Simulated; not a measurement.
# C3H5N: ladder of methods at one geometry, by script

Aim: a ladder of methods at one geometry, for C3H5N, run from a script. SMILES: CCC#N.

Computed with an electronic-structure code through its Python package. The levels of theory stand in the script.

## Step 1: The system

Bond lengths: C1–C2 1.519 Å, C2–C3 1.468 Å, C3–N4 1.160 Å, C1–H5 1.095 Å, C1–H6 1.096 Å, C1–H7 1.095 Å, C2–H8 1.096 Å, C2–H9 1.096 Å. Angles: C1–C2–C3 111.2°, C1–C2–H8 109.4°, C1–C2–H9 109.4°, C3–C2–H8 109.8°, C3–C2–H9 109.8°, H8–C2–H9 107.2°, C2–C1–H5 110.3°, C2–C1–H6 111.2°, C2–C1–H7 111.2°, H5–C1–H6 108.1°, H5–C1–H7 108.1°, H6–C1–H7 107.8°, C2–C3–N4 179.9°.

The script holds or builds the structure itself.

## Step 2: The script

c3h5n.py reads:

```python
"""C3H5N at several levels of theory."""

from pathlib import Path

import dft as az
import numpy as np

BASIS = "cc-pVDZ"

system = (
    az.Crystal.molecule()
    .atom("C", (-0.9555, 0.3168, 0.0081))
    .atom("C", (0.3295, -0.4003, -0.3689))
    .atom("C", (1.4265, -0.0371, 0.536))
    .atom("N", (2.2952, 0.2487, 1.2503))
    .atom("H", (-1.7628, 0.0354, -0.6755))
    .atom("H", (-1.2672, 0.061, 1.0267))
    .atom("H", (-0.831, 1.404, -0.0412))
    .atom("H", (0.1654, -1.483, -0.3361))
    .atom("H", (0.5998, -0.1455, -1.3995))
)

base = system.calculation().basis(gaussian=BASIS).accuracy("high")

print("functional    E (Ha)        dipole (D)   HOMO (eV)  LUMO (eV)")
for name in ["revpbe", "lda", "b3lyp", "r2scan"]:
    summary = base.functional(name).forces().orbitals().run(threads=1, runs_dir="runs").report
    lines = Path(summary["orbitals_path"]).read_text().splitlines()
    field_of = lambda key: [line.split("=")[1].strip() for line in lines if line.startswith(key)]
    orbitals = [(27.211386 * float(e), s, float(n)) for e, s, n in zip(field_of("Ene="), field_of("Spin="), field_of("Occup="))]
    homo = max(e for e, _, n in orbitals if n > 0.5)
    lumo = min(e for e, _, n in orbitals if n < 0.5)
    dipole = 4.803205 * np.linalg.norm(summary["charge_distribution"]["dipole_moment_e_ang"])
    print(f"{name:10s} {summary['free_energy_ev'] / 27.211386246:14.6f} {dipole:9.3f} {homo:11.3f} {lumo:10.3f}")
```

## Step 3: The input behind the calls

The engine receives this input (first run):

```yaml
crystal:
  periodic: [false, false, false]
  atoms:
    - { symbol: C, position_ang: [-0.9555, 0.3168, 0.0081] }
    - { symbol: C, position_ang: [0.3295, -0.4003, -0.3689] }
    - { symbol: C, position_ang: [1.4265, -0.0371, 0.536] }
    - { symbol: "N", position_ang: [2.2952, 0.2487, 1.2503] }
    - { symbol: H, position_ang: [-1.7628, 0.0354, -0.6755] }
    - { symbol: H, position_ang: [-1.2672, 0.061, 1.0267] }
    - { symbol: H, position_ang: [-0.831, 1.404, -0.0412] }
    - { symbol: H, position_ang: [0.1654, -1.483, -0.3361] }
    - { symbol: H, position_ang: [0.5998, -0.1455, -1.3995] }
accuracy: high
basis:
  gaussian:
    orbitals: cc-pVDZ
hamiltonian:
  xc: revpbe
output:
  orbitals: {}
  forces: true
```

## Step 4: Launch

On the command line:

```sh
> python c3h5n.py
```

Log:

```text
functional    E (Ha)        dipole (D)   HOMO (eV)  LUMO (eV)
revpbe        -172.027005     3.714      -7.670     -0.047
lda           -170.503378     3.809      -7.855     -0.321
b3lyp         -172.075005     3.793      -8.840      0.600
r2scan        -171.969217     3.899      -8.064      0.158
```

It took 31 s on 1 thread of Arm Neoverse V2, shared host; peak memory 0.33 GiB.

## Step 5: What changed from run to run

The engine's inputs for the other runs:

Run 2, against run 1:

```diff
@@ -18 +18 @@
-  xc: revpbe
+  xc: lda
```

Run 3, against run 1:

```diff
@@ -18 +18 @@
-  xc: revpbe
+  xc: b3lyp
```

Run 4, against run 1:

```diff
@@ -18 +18 @@
-  xc: revpbe
+  xc: r2scan
```

## Step 6: Run by run

The 4 runs, in the order started:

```
run  functional  energy (eV)  SCF cycles  CPU time (s)
  1      revpbe   -4681.0933          21           6.6
  2         lda   -4639.6333          21           4.8
  3       b3lyp   -4682.3994          19           6.9
  4      r2scan   -4679.5208          21            12
```

Totals hang on method, basis and potentials, so only like runs compare.

The fields below are those of run 1.

## Step 7: Orbitals and fields

Orbitals, density, ELF and potential are computed afterwards from the orbital file.

Frontier orbitals at revPBE/cc-pVDZ, with the share of their density that lies nearest to each atom:

```
orbital  energy (eV)                                      lies on
   HOMO        -7.67      N4 50 %; C3 32 %; H8, H9 about 6 % each
   LUMO        -0.05  N4 30 %; C3 28 %; H5, H8, H9 about 8 % each
```

ELF in a plane through or near 5 of the atoms.

Ten even steps from '0' (0.00) to '9' (1.00):
```
0000000000000000000000000000
0000000000000000000000000000
0000000000000000000000000000
0000011100000000000000000000
0001366642100000000000000000
0004789865310001110000000000
0016899876520003431000000000
0017896268751026762100000000
0016886385264243235543000000
0003577772387683549998300000
0001355773496488489999500000
0000123566761346589999600000
0000001222245452139999300000
0000000000035651003563000000
0000000000023320000110000000
0000000000000000000000000000
0000000000000000000000000000
0000000000000000000000000000
0000000000000000000000000000
0000000000000000000000000000
```
The map spans 10.2 Å across and 7.6 Å up, centred on the molecule. Atoms in the plane (x, y in Å): C1 (1.0, 0.3), C2 (-0.3, -0.6), C3 (-1.5, 0.2), N4 (-2.5, 0.8), H5 (1.9, -0.3).

On the surface of density 0.002 e/bohr³ the electrostatic potential runs from -1.75 V near N4 to 1.29 V near H8.

## Step 8: Results

| quantity | value |
| --- | --- |
| runs compared | 4 |
| HOMO-LUMO gap of the mean field (revPBE/cc-pVDZ) | 7.62 eV |

All 4 runs converged (19 to 21 cycles). Notes:
- The geometry is a force-field or estimated start, not a minimum of this method, and the basis set is short of its limit. A lower total doesn't mark the better method: functionals have no common bound, and MP2 and coupled cluster aren't variational.
- b3lyp holds the VWN-RPA fit, as in Gaussian; the form of ORCA and Turbomole is b3lyp5.
- Levels such as HOMO and LUMO are orbital energies: with these approximate functionals they aren't the ionisation energy and electron affinity, and their gap isn't the fundamental gap.
